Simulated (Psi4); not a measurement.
# A workflow on CH3NO (formamide)

Aim: a geometry optimisation (TPSS/3-21G), then the harmonic vibrations, then a single-point energy (MP2/def2-TZVPP) of CH3NO (formamide). 

The results are computed with Psi4 1.11.

## Step 1: The molecule

CH3NO: 6 atoms, total charge 0, spin state singlet. As SMILES, `NC=O`. The shape is that of a PBE0-D4/def2-TZVP optimisation. This is one conformer, not always the lowest. The run starts from this shape.

Bond lengths: N1–C2 1.351 Å, C2–O3 1.206 Å, N1–H4 1.006 Å, N1–H5 1.003 Å, C2–H6 1.107 Å. Angles: N1–C2–O3 125.0°, N1–C2–H6 112.3°, O3–C2–H6 122.7°, C2–N1–H4 119.3°, C2–N1–H5 121.3°, H4–N1–H5 119.4°.

## Step 2: A geometry optimisation at TPSS/3-21G (density fitting) (run 1)

ch3no.inp reads:

```
memory 1600 mb

molecule {
  N      0.25647363    -1.11690373    -0.62929770
  C     -0.25369573     1.06132688     0.60036599
  O     -2.32037581     1.70579908     1.31249038
  H     -1.16070758    -2.32774574    -1.00442723
  H      2.01966369    -1.54874394    -1.17633562
  H      1.45866070     2.22626745     0.89722307
  units bohr
  symmetry c1
}

set {
  geom_maxiter 60
}

e_tot, wfn = opt('tpss/3-21G', return_wfn=True)
```

Run with:

```bash
$ psi4 ch3no.inp ch3no.out -n 1
```

ch3no.out:

```text
Psi4 1.11 release

gradient() will perform analytic gradient computation.

   => Loading Basis Set <=

    Name: 3-21G
    Role: ORBITAL
    Keyword: BASIS

         ---------------------------------------------------------
                                   SCF
                              RKS Reference
                        1 Threads,   1525 MiB Core
         ---------------------------------------------------------

  ==> Geometry <==

    Molecular point group: c1
    Full point group: C1

    Geometry (in Bohr), charge = 0, multiplicity = 1:

       Center              X                  Y                   Z               Mass
    ------------   -----------------  -----------------  -----------------  -----------------
         N            1.016808533399    -1.621481113013    -1.031147754793    14.003074004430
         C            0.506639173399     0.556749496987     0.198515935207    12.000000000000
         O           -1.560040906601     1.201221696987     0.910640325207    15.994914619570
         H           -0.400372676601    -2.832323123013    -1.406277284793     1.007825032230
         H            2.779998593399    -2.053321323013    -1.578185674793     1.007825032230
         H            2.218995603399     1.721690066987     0.495373015207     1.007825032230

  Running in c1 symmetry.

  Rotational constants: A =      2.47293  B =      0.38254  C =      0.33129 [cm^-1]
  Rotational constants: A =  74136.50731  B =  11468.24014  C =   9931.87066 [MHz]
  Nuclear repulsion =   71.534479097499286

  Charge       = 0
  Multiplicity = 1
  Electrons    = 24
  Nalpha       = 12
  Nbeta        = 12

  ==> Algorithm <==

  SCF Algorithm Type is DF.
  DIIS enabled.
  MOM disabled.
  Fractional occupation disabled.
  Guess Type is SAD.
  Energy threshold   = 1.00e-08
  Density threshold  = 1.00e-08
  Integral threshold = 1.00e-12

  ==> Primary Basis <==

  Basis Set: 3-21G
    Blend: 3-21G
    Number of shells: 21
    Number of basis functions: 33
    Number of Cartesian functions: 33
    Spherical Harmonics?: false
    Max angular momentum: 1

  ==> DFT Potential <==

   => LibXC <=

    Version 7.1.2

   => Composite Functional: TPSS <=

    TPSS Meta-GGA XC Functional

    Deriv               =              1
    GGA                 =           TRUE
    Meta                =           TRUE

    Exchange Hybrid     =          FALSE
    MP2 Hybrid          =          FALSE

   => Exchange Functionals <=

    1.0000   XC_MGGA_X_TPSS

   => Correlation Functionals <=

    1.0000   XC_MGGA_C_TPSS

   => LibXC Density Thresholds  <==

    XC_MGGA_C_TPSS:  1.00E-15
    XC_MGGA_X_TPSS:  1.00E-15

   => Molecular Quadrature <=

    Radial Scheme          =       TREUTLER
    Pruning Scheme         =           NONE
    Nuclear Scheme         =       TREUTLER

    Blocking Scheme        =         OCTREE
    BS radius alpha        =              1
    Pruning alpha          =              1
    Radial Points          =             75
    Spherical Points       =            302
    Total Points           =         128642
    Total Blocks           =           1021
    Max Points             =            256
    Max Functions          =             33
    Weights Tolerance      =       1.00E-15

   => Loading Basis Set <=

    Name: (3-21G AUX)
    Role: JKFIT
    Keyword: DF_BASIS_SCF

  ==> Integral Setup <==

  DFHelper Memory: AOs need 0.004 GiB; user supplied 0.850 GiB.
  SCF_SUBTYPE=INCORE selected. In-core MEM_DF algorithm will be used.
  Using in-core AOs.

  ==> MemDFJK: Density-Fitted J/K Matrices <==

    J tasked:                   Yes
    K tasked:                    No
    wK tasked:                   No
    Memory [MiB]:               870
    Algorithm:                 Core
    Schwarz Cutoff:           1E-12
    Mask sparsity (%):       0.1837
    Fitting Condition:        1E-10

   => Auxiliary Basis Set <=

  Basis Set: (3-21G AUX)
    Blend: DEF2-UNIVERSAL-JKFIT
    Number of shells: 93
    Number of basis functions: 335
    Number of Cartesian functions: 335
    Spherical Harmonics?: false
    Max angular momentum: 4

  Cached 100.0% of DFT collocation blocks in 0.267 [GiB].

  Minimum eigenvalue in the overlap matrix is 2.5796394185E-02.
  Reciprocal condition number of the overlap matrix is 6.7834287908E-03.
    Using symmetric orthogonalization.

  ==> Pre-Iterations <==

  SCF Guess: Superposition of Atomic Densities via on-the-fly atomic UHF (no occupation information).

   -------------------------
    Irrep   Nso     Nmo
   -------------------------
     A         33      33
   -------------------------
    Total      33      33
   -------------------------

  ==> Iterations <==

                           Total Energy        Delta E     RMS |[F,P]|

[... 1 line left out ...]
   @DF-RKS iter   1:  -168.79856506563104   -1.04701e-01   2.03459e-02 DIIS/ADIIS
[... 2 lines left out ...]
   @DF-RKS iter   4:  -168.95822381676808   -4.71917e-02   4.70421e-03 DIIS/ADIIS
[... 2 lines left out ...]
   @DF-RKS iter   7:  -168.96837840720667   -2.12908e-05   7.27477e-06 DIIS
[... 2 lines left out ...]
   @DF-RKS iter  10:  -168.96837845219909   -2.43290e-11   1.18504e-08 DIIS
[... 28 lines left out ...]
    Final Occupation by Irrep:
[... 10 lines left out ...]
    One-Electron Energy =                -371.3103899066209124
[... 2 lines left out ...]
    Empirical Dispersion Energy =           0.0000000000000000
[... 16 lines left out ...]
 Dipole X            :         -1.2915886            2.2757890            0.9842005
[... 76 lines left out ...]
    Weights Tolerance      =       1.00E-15
[... 56 lines left out ...]
	   Step    Total Energy     Delta E     Max Force     RMS Force      Max Disp      RMS Disp   ~
[... 142 lines left out ...]
                           Total Energy        Delta E     RMS |[F,P]|
[... 3 lines left out ...]
   @DF-RKS iter   2:  -168.97108478838828    5.67526e-04   1.35625e-03 DIIS/ADIIS
[... 2 lines left out ...]
   @DF-RKS iter   5:  -168.97193324295085   -4.20599e-06   2.78472e-05 DIIS
[... 2 lines left out ...]
   @DF-RKS iter   8:  -168.97193359624120   -3.00417e-11   1.12601e-08 DIIS
[... 8 lines left out ...]
    Final Occupation by Irrep:
[... 10 lines left out ...]
    One-Electron Energy =                -368.2841104478058014
[... 2 lines left out ...]
    Empirical Dispersion Energy =           0.0000000000000000
[... 16 lines left out ...]
 Dipole X            :         -1.3282882            2.3467484            1.0184602
[... 45 lines left out ...]
    Weights Tolerance      =       1.00E-15
[... 56 lines left out ...]
	   Step    Total Energy     Delta E     Max Force     RMS Force      Max Disp      RMS Disp
[... 94 lines left out ...]
                           Total Energy        Delta E     RMS |[F,P]|
[... 3 lines left out ...]
   @DF-RKS iter   2:  -168.97177542158141    2.18716e-04   7.31833e-04 DIIS/ADIIS
[... 2 lines left out ...]
   @DF-RKS iter   5:  -168.97202563078855   -6.37323e-08   7.14901e-06 DIIS
[... 2 lines left out ...]
   @DF-RKS iter   8:  -168.97202565463724   -1.02318e-12   9.35527e-09 DIIS
[... 13 lines left out ...]
  @DF-RKS Final Energy:  -168.97202565463724
[... 5 lines left out ...]
    Two-Electron Energy =                 151.2543971969186316
[... 2 lines left out ...]
    VV10 Nonlocal Energy =                  0.0000000000000000
[... 16 lines left out ...]
 Dipole Y            :          0.7701269           -1.6321807           -0.8620537
[... 94 lines left out ...]
	                                 ==> Convergence Check <==
[... 8 lines left out ...]
	  Convergence Criteria     1.00e-06 *    3.00e-04 *             o    1.20e-03 *             o
[... 94 lines left out ...]
   @DF-RKS iter   0:  -168.97219478091904   -1.68972e+02   1.23574e-04
[... 2 lines left out ...]
   @DF-RKS iter   3:  -168.97203088571229   -1.14890e-05   1.19082e-05 DIIS
[... 2 lines left out ...]
   @DF-RKS iter   6:  -168.97203097559623   -7.62753e-10   1.22360e-07 DIIS
[... 8 lines left out ...]
    Final Occupation by Irrep:
[... 10 lines left out ...]
    One-Electron Energy =                -368.1410353983178538
[... 2 lines left out ...]
    Empirical Dispersion Energy =           0.0000000000000000
[... 16 lines left out ...]
 Dipole X            :         -1.3117816            2.3425174            1.0307358
[... 45 lines left out ...]
    Weights Tolerance      =       1.00E-15
[... 56 lines left out ...]
	   Step    Total Energy     Delta E     Max Force     RMS Force      Max Disp      RMS Disp
[... 79 lines left out ...]
   @DF-RKS iter   0:  -168.97200712539689   -1.68972e+02   4.52779e-05
[... 2 lines left out ...]
   @DF-RKS iter   3:  -168.97203123596944   -3.32772e-06   5.43802e-06 DIIS
[... 2 lines left out ...]
   @DF-RKS iter   6:  -168.97203125482994   -1.34492e-10   4.28904e-08 DIIS
[... 28 lines left out ...]
    Final Occupation by Irrep:
[... 5 lines left out ...]
  @DF-RKS Final Energy:  -168.97203125483122

   => Energetics <=

    Nuclear Repulsion Energy =             69.8887002523936189
    One-Electron Energy =                -368.1433847971125601
    Two-Electron Energy =                 151.2538049337392465
    DFT Exchange-Correlation Energy =     -21.9711516438515133
    Empirical Dispersion Energy =           0.0000000000000000
    VV10 Nonlocal Energy =                  0.0000000000000000
    Total Energy =                       -168.9720312548312222

Computation Completed

Properties will be evaluated at   0.000000,   0.000000,   0.000000 [a0]

Properties computed using the SCF density matrix

 Multipole Moments:

 ------------------------------------------------------------------------------------
     Multipole            Electronic (a.u.)      Nuclear  (a.u.)        Total (a.u.)
 ------------------------------------------------------------------------------------

 L = 1.  Multiply by 2.5417464519 to convert [e a0] to [Debye]
 Dipole X            :         -1.3100795            2.3414604            1.0313810
 Dipole Y            :          0.7682034           -1.6311567           -0.8629533
 Dipole Z            :          0.6389666           -1.2771787           -0.6382120
 Magnitude           :                                                    1.4885395

 ------------------------------------------------------------------------------------

	total time  =          6 seconds =       0.10 minutes

         ------------------------------------------------------------
                                   SCF GRAD
         ------------------------------------------------------------

  ==> Geometry <==

    Molecular point group: c1
    Full point group: C1

    Geometry (in Bohr), charge = 0, multiplicity = 1:

       Center              X                  Y                   Z               Mass
    ------------   -----------------  -----------------  -----------------  -----------------
         N            1.053394639874    -1.653393387687    -1.054890599739    14.003074004430
         C            0.522012040109     0.563722870371     0.198953097414    12.000000000000
         O           -1.611969244933     1.232467734178     0.936988833836    15.994914619570
         H           -0.377220151164    -2.889420475545    -1.439901366803     1.007825032230
         H            2.841921756606    -2.100828257231    -1.613617547322     1.007825032230
         H            2.266678058935     1.690766628793     0.470945205685     1.007825032230

  Nuclear repulsion =   69.888700252393619

   => Molecular Quadrature <=

    Radial Scheme          =       TREUTLER
    Pruning Scheme         =           NONE
    Nuclear Scheme         =       TREUTLER

    Blocking Scheme        =         OCTREE
    BS radius alpha        =              1
    Pruning alpha          =              1
    Radial Points          =             75
    Spherical Points       =            302
    Total Points           =         128686
    Total Blocks           =           1019
    Max Points             =            256
    Max Functions          =             33
    Weights Tolerance      =       1.00E-15

  -Total Gradient:
     Atom            X                  Y                   Z
    ------   -----------------  -----------------  -----------------
       1       -0.000050422966    -0.000079881853    -0.000003575443
       2       -0.000034764485     0.000161898131    -0.000036679117
       3        0.000091342312     0.000007497944     0.000035872846
       4        0.000021908413     0.000047600306     0.000022044891
       5       -0.000009564458     0.000004423213     0.000009104815
       6        0.000000348779    -0.000041916701     0.000022091833

	total time  =          1 seconds =       0.02 minutes

    			-----------------------------------------

    			 OPTKING 3.0: for geometry optimizations

    			        with contributions from

    			-----------------------------------------

	                            ===> Fragment 1 <==

	 Z (Atomic Numbers)          Masses                          Geom
	       7.000000            14.003074          1.05339464 -1.65339339 -1.05489060
	       6.000000            12.000000          0.52201204  0.56372287  0.19895310
	       8.000000            15.994915         -1.61196924  1.23246773  0.93698883
	       1.000000             1.007825         -0.37722015 -2.88942048 -1.43990137
	       1.000000             1.007825          2.84192176 -2.10082826 -1.61361755
	       1.000000             1.007825          2.26667806  1.69076663  0.47094521

	 - Coordinate -           - BOHR/RAD -       - ANG/DEG -
	 R(1,2)           =         2.601941           1.376888
	 R(1,4)           =         1.929418           1.021004
	 R(1,5)           =         1.926448           1.019433
[... 11 lines of this table left out ...]
	 D(5,1,2,6)       =        -0.000420          -0.024078

	        --- Internal Coordinate Step in ANG or DEG, aJ/ANG or AJ/DEG ---
	-------------------------------------------------------------------------------
	           Coordinate      Previous         Force          Change          New
	           ----------      --------        ------          ------        ------
	               R(1,2)       1.37689       -0.00046       -0.00013       1.37676
	               R(1,4)       1.02100        0.00040        0.00008       1.02108
	               R(1,5)       1.01943       -0.00002       -0.00002       1.01941
[... 11 lines of this table left out ...]
	           D(5,1,2,6)      -0.02408        0.00000        0.10297       0.07890
	-------------------------------------------------------------------------------

	                                 ==> Convergence Check <==

	Measures of convergence in internal coordinates in au.

	Criteria marked as inactive (o), active & met (*), and active & unmet ( ).

	----------------------------------------------------------------------------------------------
	   Step    Total Energy     Delta E     Max Force     RMS Force      Max Disp      RMS Disp
	----------------------------------------------------------------------------------------------
	  Convergence Criteria     1.00e-06 *    3.00e-04 *             o    1.20e-03 *             o
	----------------------------------------------------------------------------------------------
	     5    -168.97203125   -2.79e-07 *    6.34e-05 *    3.57e-05 o    2.13e-03      1.04e-03 o  ~
	----------------------------------------------------------------------------------------------

Next Geometry in Ang
	Fragment 1 (Ang)

	    N   0.5576138579  -0.8750018072  -0.5580337923
	    C   0.2765448075   0.2976902020   0.1062320379
	    O  -0.8531306359   0.6521642984   0.4953188355
	    H  -0.1998462798  -1.5286528985  -0.7620127229
	    H   1.5038616872  -1.1118697073  -0.8541890292
	    H   1.1993467804   0.8952242091   0.2489360372

    Final optimized geometry and variables:
    Molecular point group: c1
    Full point group: C1

    Geometry (in Bohr), charge = 0, multiplicity = 1:

    N            1.053394639874    -1.653393387687    -1.054890599739
    C            0.522012040109     0.563722870371     0.198953097414
    O           -1.611969244933     1.232467734178     0.936988833836
    H           -0.377220151164    -2.889420475545    -1.439901366803
    H            2.841921756606    -2.100828257231    -1.613617547322
    H            2.266678058935     1.690766628793     0.470945205685

    Psi4 run time: 0:00:42.08

[set-up sections that repeat, and orbital energies of the middle runs, are left out above]
```

On the terminal:

```text
Optimizer: Optimization complete!
```

Run time: 44 s. Hardware: 1 thread of Intel Xeon Platinum 8259CL at 2.50GHz (Skylake/Cascade Lake), shared host; peak memory 0.52 GiB.

Step by step:

```tsv
step	energy from the first frame kept (eV)	largest force (eV/Å)
0	0.0000	3.4462
1	-0.0967	0.5854
2	-0.0992	0.0905
3	-0.0994	0.0311
4	-0.0994	0.0087
```

After the run. Bond lengths: N1–C2 1.377 Å, C2–O3 1.246 Å, N1–H4 1.021 Å, N1–H5 1.019 Å, C2–H6 1.109 Å. Angles: N1–C2–O3 125.3°, N1–C2–H6 110.5°, O3–C2–H6 124.1°, C2–N1–H4 119.4°, C2–N1–H5 121.8°, H4–N1–H5 118.8°.

[end of part 1 of 2]
